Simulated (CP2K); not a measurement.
# Pade/SZV-MOLOPT-SR-GTH (core potential) run of C2H6S2 (dimethyl disulfide)

What is the vertical singlet–triplet gap of C2H6S2 (dimethyl disulfide) at Pade/SZV-MOLOPT-SR-GTH (core potential)? 

The calculation is run with CP2K 2026.2.

2 further runs of the same task are left out: 2 set aside as unsound or not needed.

## (1) The molecule

C2H6S2: 10 atoms, total charge 0, spin state singlet. As SMILES, `CSSC`. The coordinates come from a PBE0-D4/def2-TZVP relaxation. This is one conformer, not always the lowest.

Bond lengths: C1–S2 1.805 Å, S2–S3 2.027 Å, S3–C4 1.805 Å, C1–H5 1.090 Å, C1–H6 1.089 Å, C1–H7 1.093 Å, C4–H8 1.093 Å, C4–H9 1.090 Å, C4–H10 1.089 Å. Some angles: C1–S2–S3 103.4°, S2–S3–C4 103.4°, S2–C1–H5 111.3°, S2–C1–H6 110.5°, S2–C1–H7 106.2°, S3–C4–H8 106.2°, S3–C4–H9 111.3°, S3–C4–H10 110.6°, H5–C1–H6 110.3°, H5–C1–H7 109.0°.

## (2) The energy at Pade/SZV-MOLOPT-SR-GTH (core potential)

File molecule.xyz:

```xyz
10

C     -1.051300     1.501800    -0.317200
S      0.740400     1.356700    -0.153900
S      0.967800    -0.119700     1.216900
C      0.915200    -1.624600     0.221900
H     -1.485400     0.595200    -0.738400
H     -1.506100     1.726500     0.646700
H     -1.228700     2.332500    -1.004300
H      1.095800    -2.452600     0.911400
H     -0.061400    -1.758100    -0.243200
H      1.696600    -1.608900    -0.536800
```

File molecule.inp:

```
&GLOBAL
  PROJECT_NAME molecule
  RUN_TYPE ENERGY
  PRINT_LEVEL MEDIUM
&END GLOBAL
&FORCE_EVAL
  METHOD QS
  &DFT
    BASIS_SET_FILE_NAME BASIS_MOLOPT
    POTENTIAL_FILE_NAME GTH_POTENTIALS
    # Quickstep
    &QS
      METHOD GPW
      EPS_DEFAULT 1.0E-10
    &END QS
    &MGRID
      CUTOFF 400
      REL_CUTOFF 50
      NGRIDS 4
    &END MGRID
    &POISSON
      PERIODIC NONE
      POISSON_SOLVER MULTIPOLE
    &END POISSON
    # self-consistent field
    &SCF
      SCF_GUESS ATOMIC
      EPS_SCF 1.0E-06
      MAX_SCF 50
      &OT
        MINIMIZER DIIS
        PRECONDITIONER FULL_ALL
      &END OT
      &OUTER_SCF
        EPS_SCF 1.0E-06
        MAX_SCF 5
      &END OUTER_SCF
    &END SCF
    &XC
      &XC_FUNCTIONAL PADE
      &END XC_FUNCTIONAL
    &END XC
    # extra output
    &PRINT
      &MOMENTS
        PERIODIC F
        REFERENCE COM
        MAX_MOMENT 1
      &END MOMENTS
      &MO_CUBES
        NLUMO 5
        NHOMO -1
        WRITE_CUBE F
      &END MO_CUBES
      &HIRSHFELD OFF
      &END HIRSHFELD
    &END PRINT
  &END DFT
  &SUBSYS
    # box in angstrom
    &CELL
      ABC 10.2 11.8 9.2
      PERIODIC NONE
    &END CELL
    &TOPOLOGY
      COORD_FILE_NAME molecule.xyz
      COORD_FILE_FORMAT XYZ
      &CENTER_COORDINATES
      &END CENTER_COORDINATES
    &END TOPOLOGY
    &KIND C
      BASIS_SET SZV-MOLOPT-SR-GTH-q4
      POTENTIAL GTH-PADE-q4
    &END KIND
    &KIND S
      BASIS_SET SZV-MOLOPT-SR-GTH-q6
      POTENTIAL GTH-PADE-q6
    &END KIND
    &KIND H
      BASIS_SET SZV-MOLOPT-SR-GTH-q1
      POTENTIAL GTH-PADE-q1
    &END KIND
  &END SUBSYS
&END FORCE_EVAL
```

Run with:

```console
OMP_NUM_THREADS=1 cp2k.psmp -i molecule.inp -o molecule.out
```

The program printed:

```text
CP2K| version string:                                       CP2K version 2026.2
[...]
 GLOBAL| Method name                                                        CP2K
[...]
 GLOBAL| Run type                                                         ENERGY
[...]
 DFT| Spin restricted Kohn-Sham (RKS) calculation                            RKS
 DFT| Multiplicity                                                             1
[...]
 DFT| Charge                                                                   0
[...]
 FUNCTIONAL| PADE:
 QS| Method:                                                                 GPW
[...]
 QS| Density cutoff [a.u.]:                                                200.0
[...]
 QS| Relative density cutoff [a.u.]:                                        25.0
[...]
                             - Atoms:                                         10
[...]
                             - Spherical basis functions:                     22
[...]
 Number of electrons:                                                         26
[...]
     1 OT DIIS     0.15E+00    0.3     0.44187166       -32.7258957721 -3.27E+01
[...]
     9 OT DIIS     0.15E+00    0.4     0.00000080       -34.9659181388 -7.80E-10
  *** SCF run converged in     9 steps ***
[...]
  Overlap energy of the core charge distribution:               0.00000347014926
  Self energy of the core charge distribution:                -82.69994790916481
  Core Hamiltonian energy:                                     24.30441820795437
  Hartree energy:                                              33.76809423105683
  Exchange-correlation energy:                                -10.33848613882519
  Total energy:                                               -34.96591813882954
[...]
                     Mulliken Population Analysis
 #  Atom  Element  Kind  Atomic population                           Net charge
       1     C        1          4.452965                             -0.452965
       2     S        2          5.903361                              0.096639
       3     S        2          5.903214                              0.096786
       4     C        1          4.453043                             -0.453043
       5     H        3          0.886028                              0.113972
       6     H        3          0.882441                              0.117559
       7     H        3          0.875122                              0.124878
       8     H        3          0.875188                              0.124812
       9     H        3          0.886267                              0.113733
      10     H        3          0.882371                              0.117629
 # Total charge                             26.000000                 -0.000000
[...]
  Dipole moment [Debye]
    X= -0.6671222E+00 Y= -0.4896916E+00 Z= -0.4189051E+00  Total=      0.9275405
[...]
 HOMO - LUMO gap [eV] :    5.218012
 ENERGY| Total FORCE_EVAL ( QS ) energy [hartree]            -34.965918138829537
[...]
```

It took 25 s on 1 thread of Arm Neoverse V2, shared host; peak memory 0.79 GiB.

## (3) The triplet, same level

File gas.inp:

```
&GLOBAL
  PROJECT_NAME gas
  RUN_TYPE ENERGY
  PRINT_LEVEL MEDIUM
&END GLOBAL
&FORCE_EVAL
  METHOD QUICKSTEP
  &DFT
    BASIS_SET_FILE_NAME BASIS_MOLOPT
    POTENTIAL_FILE_NAME GTH_POTENTIALS
    CHARGE 0
    MULTIPLICITY 3
    UKS T
    &QS
      METHOD GPW
      EPS_DEFAULT 1.0E-10
    &END QS
    # real-space grids
    &MGRID
      CUTOFF 400
      REL_CUTOFF 50
      NGRIDS 4
    &END MGRID
    # no periodic images
    &POISSON
      PERIODIC NONE
      POISSON_SOLVER MULTIPOLE
    &END POISSON
    # SCF settings
    &SCF
      SCF_GUESS ATOMIC
      EPS_SCF 1.0E-06
      MAX_SCF 40
      &OT ON
        MINIMIZER DIIS
        PRECONDITIONER FULL_ALL
      &END OT
      &OUTER_SCF
        EPS_SCF 1.0E-06
        MAX_SCF 8
      &END OUTER_SCF
    &END SCF
    # functional
    &XC
      &XC_FUNCTIONAL PADE
      &END XC_FUNCTIONAL
    &END XC
    &PRINT
      &MOMENTS
        PERIODIC F
        REFERENCE COM
        MAX_MOMENT 1
      &END MOMENTS
      &MO_CUBES
        NLUMO 5
        NHOMO -1
        WRITE_CUBE F
      &END MO_CUBES
      &HIRSHFELD OFF
      &END HIRSHFELD
    &END PRINT
  &END DFT
  &SUBSYS
    &CELL
      ABC [angstrom] 10.2 11.8 9.2
      PERIODIC NONE
    &END CELL
    &COORD
      C      3.953450     7.461850     4.176500
      S      5.745150     7.316750     4.339800
      S      5.972550     5.840350     5.710600
      C      5.919950     4.335450     4.715600
      H      3.519350     6.555250     3.755300
      H      3.498650     7.686550     5.140400
      H      3.776050     8.292550     3.489400
      H      6.100550     3.507450     5.405100
      H      4.943350     4.201950     4.250500
      H      6.701350     4.351150     3.956900
    &END COORD
    &KIND C
      BASIS_SET SZV-MOLOPT-SR-GTH-q4
      POTENTIAL GTH-PADE-q4
    &END KIND
    &KIND S
      BASIS_SET SZV-MOLOPT-SR-GTH-q6
      POTENTIAL GTH-PADE-q6
    &END KIND
    &KIND H
      BASIS_SET SZV-MOLOPT-SR-GTH-q1
      POTENTIAL GTH-PADE-q1
    &END KIND
  &END SUBSYS
&END FORCE_EVAL
```

Run with:

```console
OMP_NUM_THREADS=1 cp2k.psmp gas.inp > gas.out
```

The program printed, shortened:

```text
CP2K| version string:                                       CP2K version 2026.2
[...]
 GLOBAL| Method name                                                        CP2K
[...]
 GLOBAL| Run type                                                         ENERGY
[...]
 DFT| Spin unrestricted (spin-polarized) Kohn-Sham calculation               UKS
 DFT| Multiplicity                                                             3
[...]
 DFT| Charge                                                                   0
[...]
 FUNCTIONAL| PADE:
 QS| Method:                                                                 GPW
[...]
 QS| Density cutoff [a.u.]:                                                200.0
[...]
 QS| Relative density cutoff [a.u.]:                                        25.0
[...]
                             - Atoms:                                         10
[...]
                             - Spherical basis functions:                     22
[...]
 Number of electrons:                                                         14
[...]
     1 OT DIIS     0.15E+00    0.6     0.17142519       -33.1383088855 -3.31E+01
[...]
    33 OT DIIS     0.15E+00    0.8     0.00000065       -34.7775881436 -2.22E-10
  *** SCF run converged in    33 steps ***
[...]
  Overlap energy of the core charge distribution:               0.00000347014926
  Self energy of the core charge distribution:                -82.69994790916481
  Core Hamiltonian energy:                                     24.75875020641283
  Hartree energy:                                              33.54421773070718
  Exchange-correlation energy:                                -10.38061164171684
  Total energy:                                               -34.77758814361237
[...]
                     Mulliken Population Analysis
 #  Atom  Element  Kind  Atomic population (alpha,beta) Net charge  Spin moment
       1     C        1         2.229775     2.227007    -0.456782     0.002768
       2     S        2         3.428085     2.463960     0.107955     0.964126
       3     S        2         3.428029     2.464315     0.107656     0.963715
       4     C        1         2.229817     2.226998    -0.456815     0.002818
[...]
  Dipole moment [Debye]
    X= -0.7038728E+00 Y= -0.5185273E+00 Z= -0.4446687E+00  Total=      0.9808352
[...]
 HOMO - LUMO gap [eV] :    0.084651
 ENERGY| Total FORCE_EVAL ( QS ) energy [hartree]            -34.777588143612370
[...]
```

It took 94 s on 1 thread of Arm Neoverse V2, shared host; peak memory 0.87 GiB.

## (4) What came out

At Pade/SZV-MOLOPT-SR-GTH (core potential):

| quantity | value |
| --- | --- |
| singlet: total energy | -34.96592 Eh |
| singlet: dipole moment | 0.93 D |
| singlet: HOMO energy | -1.83 eV |
| singlet: LUMO energy | 3.39 eV |
| singlet: HOMO–LUMO gap | 5.22 eV |
| triplet: total energy | -34.77759 Eh |
| triplet: dipole moment | 0.98 D |
| triplet: ⟨S²⟩ | 2.001 |
| vertical energy of the triplet above the singlet | 5.125 eV |

At this shape the triplet lies 5.12 eV (118 kcal/mol) above the singlet. In a minimal basis such a difference can be off by several eV, whatever the method.
